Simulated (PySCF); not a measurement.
Donors bound to Ga(CH3)3. Gas-phase values, no solvent. One relaxed conformer stands for each flexible species; it need not be the lowest. Strings in code marks are SMILES.

Method: PySCF 2.14.0 with M06-2X/def2-TZVP // PBE0-D3(BJ)/def2-SVP. All candidates: neutral, multiplicity 1. Delta-SCF ions had no search for a lower state. 

```yaml
vertical ionisation energy (Delta-SCF): 8.74 eV
dipole_moment: 1.55 D
HOMO–LUMO gap: 9.27 eV
```

**Question.** Say which member has these values.
A) `CSC`
B) `CN(C)C`
C) `O`
D) [Ga(CH3)3(NCH)]

**Answer.** A, `CSC`. The others give [Ga(CH3)3(NCH)]: 8.84 eV, 5.63 D, 7.99 eV; `CN(C)C`: 8.43 eV, 0.48 D, 9.24 eV; `O`: 12.71 eV, 2.13 D, 12.30 eV
